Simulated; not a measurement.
# K₃Sb (Fm-3m, No. 225; structure not from a measured cell)

Level of theory: r²SCAN (plane waves, PAW).

Numerical settings: plane-wave cutoff 560 eV, 8×8×8 k mesh, Fermi–Dirac smearing 0.01 eV, scalar-relativistic PAW data made under PBE.

Cell (relaxed with PBEsol):

```
CELL_PARAMETERS angstrom
      0.00000     4.19442     4.19442
      4.19442     0.00000     4.19442
      4.19442     4.19442     0.00000
ATOMIC_POSITIONS crystal
  K  0.50000 0.50000 0.50000
  K  0.75000 0.75000 0.75000
  K  0.25000 0.25000 0.25000
  Sb 0.00000 0.00000 0.00000
```

```
Quantity    Value
--------  -------
band gap  1.43 eV
```

Note: cell and atoms aren't relaxed at this level (pressure 0.4 GPa).

Spin–orbit coupling is not included; with these elements it can move the gap by several tenths of an eV or more.

Static lattice: no zero-point or thermal effects.

The result took around 24 core-seconds (rough).
